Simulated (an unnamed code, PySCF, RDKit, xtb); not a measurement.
Dimer: C2H4 (SMILES C=C) (first 6 atoms) with CH2O (SMILES C=O); geometry from B3LYP-D3(BJ)/def2-TZVP, rigid monomers moved along the line of their centres of mass till C2···C7 is 3.75 Å.
(charge 0, multiplicity 1):
```xyz
10

C     -0.641    -0.470     0.315
C      0.209     0.545     0.246
H     -0.354    -1.423     0.740
H     -1.656    -0.389    -0.057
H     -0.074     1.498    -0.184
H      1.225     0.460     0.613
C     -0.056     0.160     3.968
O      0.836    -0.555     4.332
H      0.101     1.231     3.740
H     -1.092    -0.208     3.840
```

Interaction energies are E(AB) − E(A) − E(B) at the monomers' geometry in the complex; basis-set methods are counterpoise corrected. Rows marked so take none. RDKit's UFF carries no charges.

Frozen-core correlation. CBS: X⁻³ extrapolation of the correlation energy, Hartree–Fock from the larger set. Rows in 3-21G carry no dispersion term and start afresh at each structure.

Run with the unnamed code; PySCF for 3-21G rows, the dispersion terms; RDKit for the force fields; xtb for the GFN methods. Values without a source in brackets are computed.

| level | interaction energy (meV) |
|---|---|
| UFF | -37.1 |
| GFN-FF | -32.5 |
| GFN2-xTB | -41.8 |
| HF/3-21G (no counterpoise) | -45.4 |
| PBE-D3(BJ)/def2-TZVPPD | -76.8 |
| r2SCAN/def2-TZVPPD | -56.3 |
| PBE0-D3(BJ)/def2-TZVPPD | -74.7 |
| CCSD/aug-cc-pVDZ | (withheld) |
| MP2/CBS(aug-cc-pVDZ, aug-cc-pVTZ) + ΔCCSD(T)/aug-cc-pVDZ | (withheld) |

### Question
Fill in the missing entries.

### Answer

- CCSD/aug-cc-pVDZ, interaction energy (meV): -50.0
- MP2/CBS(aug-cc-pVDZ, aug-cc-pVTZ) + ΔCCSD(T)/aug-cc-pVDZ, interaction energy (meV): -62.0
